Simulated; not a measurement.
`C=CC(=C)F` + NH₃ → `C=CC(=C)N` + H–F  (substitution at a C–F bond)

Isolated molecules relaxed with PBE0-D4/def2-TZVP; ΔE leaves out vibrations. CCSD(T)/CBS adds triple-zeta CCSD(T) − MP2 to the extrapolated MP2 energy (def2 sets, frozen cores). This one scheme is used for every species. DFT in def2-TZVPP. One conformer a species, not always the lowest.

`C=CC(=C)F`:

Cartesian coordinates in Å:
```
C 0.974 1.543 -0.179
C 0.435 0.467 0.387
C -0.416 -0.478 -0.306
C -0.975 -1.563 0.217
F -0.630 -0.187 -1.599
H 1.604 2.216 0.390
H 0.801 1.777 -1.222
H 0.614 0.241 1.433
H -1.599 -2.214 -0.379
H -0.806 -1.802 1.257
```

NH₃:

```xyz
4

N    -0.195   -0.191   -0.070
H     0.528   -0.590    0.517
H     0.264    0.194   -0.886
H    -0.596    0.586    0.440
```

`C=CC(=C)N`:

Cartesian coordinates in Å:
```
C -1.444 0.238 -1.273
C -1.009 -0.019 -0.041
C 0.391 -0.116 0.366
C 0.700 -0.553 1.597
N 1.341 0.199 -0.595
H -2.503 0.299 -1.488
H -0.768 0.366 -2.111
H -1.726 -0.174 0.758
H -0.080 -0.866 2.276
H 1.727 -0.637 1.935
H 1.092 0.977 -1.186
H 2.279 0.286 -0.238
```

H–F:

```xyz
2

F     0.105    0.059    0.444
H    -0.105   -0.059   -0.444
```

```tsv
level	ΔE (kcal/mol)
revPBE-D4	-6.3
ωB97M-V	-4.0
BHLYP	-3.0
CAM-B3LYP	-2.7
```

Q: What does CCSD(T)/CBS give? (Best estimate.)

A: the program gave: -6.3 kcal/mol. The listed levels differ from it by 0.0, 2.3, 3.3, 3.6 kcal/mol.

Largest T1 diagnostic among the species: 0.012.

At CCSD(T), def2-SVP lies +2.2 kcal/mol from the extrapolated value and def2-TZVPP +0.8 kcal/mol. From BLYP to BHLYP (50 % exact exchange), in def2-TZVPP and without D4, ΔE moves by −1.5 kcal/mol. Leaving LDA and LC-ωPBE aside and taking each functional with its dispersion term where it has one, the values, not all of them listed here, spread over 4.0 kcal/mol, from PBE-QIDH to B97M-V. LDA lies −2.6 kcal/mol from PBE without D4.

CCSD(T)/CBS has its own doubt, a few kJ/mol and more with outer-core shells, so smaller differences from it don't rank the levels.

Wall-clock times of runs on species here (2 to 12 atoms): revPBE-D4/def2-TZVPP single point (4 runs), 0.15 to 1.5 s each; PBE-D4/def2-TZVPP single point (4 runs), 0.2 to 1.8 s each; CCSD(T)/def2-SVP single point (4 runs), 0.15 to 3.6 s each; B97M-V/def2-TZVPP single point (4 runs), 0.45 to 7 s each; PBE0-D4/def2-TZVP relaxation (4 runs), 0.76 to 15 s each; PBE0-D4/def2-TZVP vibrational analysis (4 runs), 1.2 to 99 s each. They ran on 2 to 4 threads of AMD EPYC 7R13 or Arm Neoverse V1 (where recorded). Some hosts were shared, so the times are rough. The program was a development build.
